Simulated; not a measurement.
The cluster C6H11. Charge 0, multiplicity 2. Geometry PBE0-D4/def2-SVP; atoms count from 1.

Cartesian coordinates in Å:
```
C 0.9258 0.1664 -1.0125
C 1.0889 1.1860 0.0646
C 0.0787 -0.7241 1.0552
C -1.5607 -0.3086 -0.8407
C -0.1609 -0.7793 -0.4629
C 0.4583 0.7376 1.3405
H -0.7910 -1.0709 1.6354
H 1.1240 0.8415 2.2167
H 1.6214 2.1320 -0.0584
H 1.8721 -0.3898 -1.1833
H -0.0201 -1.8052 -0.8416
H -2.3344 -0.9486 -0.3877
H -0.4379 1.3449 1.5854
H 0.9255 -1.3802 1.3174
H 0.6576 0.5998 -1.9931
H -1.7067 -0.3268 -1.9324
H -1.7407 0.7253 -0.5026
```

Another isomer (doublet) lies 0.12 eV lower at PBE0-D4/def2-TZVP; other spin states weren't run for this one.

**Question.** Estimate the Mulliken populations from the PBE0/def2-TZVP orbitals of the program.

**Answer.** 
```
atom  charge (e)  spin (α − β)
  C1       -0.16         -0.09
  C2       -0.24          1.03
  C3       -0.20          0.01
  C4       -0.44          0.00
  C5        0.05          0.01
  C6       -0.20         -0.09
  H7        0.10          0.00
  H8        0.11          0.03
  H9        0.12         -0.05
 H10        0.10          0.06
 H11        0.08          0.00
 H12        0.12          0.00
 H13        0.11          0.06
 H14        0.10          0.00
 H15        0.11          0.03
 H16        0.12          0.00
 H17        0.13          0.00
```
Mulliken values and Mayer orders depend strongly on the basis.

**Question.** Where does the spin sit?

**Answer.** Summed by element: C 0.87, H 0.13, of 1 unpaired in all. Largest on single atoms: C2 1.03, C1 -0.09, C6 -0.09.

**Question.** And the Mayer bond orders between bonded heavy atoms (over 0.3)?

**Answer.** C1–C2 1.05 (1.49 Å); C1–C5 0.99 (1.54 Å); C2–C6 1.03 (1.49 Å); C3–C5 0.96 (1.54 Å); C3–C6 1.04 (1.54 Å); C4–C5 0.98 (1.52 Å).
